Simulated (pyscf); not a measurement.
## 1,1-elimination: H₃Si–GeH₂–SiH₃ → SiH₄ + H₃Si–GeH: [singlet]

Gas phase, singlet surface, charge 0. Bonds broken: Si1–Ge2, Ge2–H7. Bonds formed: Si1–H7. Optimised with ωB97X-D3(BJ)/def2-SVP in PySCF.

Transition state (Å):

```xyz
11

Si     0.4734    -1.8743     1.0755
Ge    -0.7938    -0.1520    -0.1723
Si     0.5396     1.8185    -0.4100
H     -0.4608    -3.0275     0.9728
H      0.9511    -1.8504     2.4939
H      1.6611    -1.9805     0.1904
H      0.0875    -0.2101     1.3308
H     -2.0038     0.2849     0.7085
H      1.9682     1.3931    -0.5140
H      0.1600     2.5023    -1.6826
H      0.4112     2.8058     0.7016
```

One imaginary mode, 278i cm⁻¹; descent along it reached the two sides named, in the forms told below.

```json
[
 {"bond": "Si1–Ge2", "change": "breaks", "reactant side (Å)": "2.367", "saddle": "2.476", "product side": "2.8"},
 {"bond": "Ge2–H7", "change": "breaks", "reactant side (Å)": "1.539", "saddle": "1.743", "product side": "1.880"},
 {"bond": "Si1–H7", "change": "forms", "reactant side (Å)": "3.2", "saddle": "1.727", "product side": "1.558"}
]
```

Electronic energies relative to the reactant's lowest minimum found (kJ/mol):

| level | barrier | reaction energy | reverse barrier |
|---|---|---|---|
| ωB97X-D3(BJ)/def2-TZVP | 163.8 | +206.9 | -43.1 |
| PBE/def2-TZVP | 131.4 | +182.1 | -50.7 |
| r²SCAN/def2-TZVP | 142.0 | +201.2 | -59.1 |
| B3LYP-D3(BJ)/def2-TZVP | 146.5 | +173.4 | -27.0 |
| PBE0-D3(BJ)/def2-TZVP | 146.3 | +200.9 | -54.6 |
| M06-2X/def2-TZVP | 146.4 | +173.3 | -27.0 |
| ωB97M-D3(BJ)/def2-TZVP | 148.9 | +173.3 | -24.4 |
| HF/def2-TZVP | 194.6 | +152.7 | 42.0 |

With ωB97M-D3(BJ)/def2-TZVP energies and thermal terms (ideal gas, 1 atm, RRHO with modes under 100 cm⁻¹ raised to 100, one conformer, R ln 2 for rigid chiral ones), in kJ/mol:

```
T (K)    ΔH‡    ΔG‡      ΔH      ΔG
-----  -----  -----  ------  ------
298    142.5  143.6  +165.1  +121.4
600    140.2  145.6  +161.6   +78.4
900    138.3  148.7  +157.1   +37.7
1200   136.3  152.5  +152.4    -1.3
```

On the product side the descent ends in an adduct with a Ge–Si, Ge–H contact, 50.2 kJ/mol under the separated species and 7.0 kJ/mol under the saddle at ωB97X-D3(BJ)/def2-TZVP. At every level but HF the saddle lies under the separated products, which points to a path from their complex (located at ωB97X-D3(BJ) alone), and parting the products costs more than the saddle. The negative reverse barriers are counted from the separated products, not from the adduct. What is counted as broken (Ge–Si, Ge–H) persists as a longer contact in the product adduct; parting that adduct is a step of its own. One saddle was located; it need not be the lowest between these sides. Elements up to Kr have no core potential and no relativistic terms here.
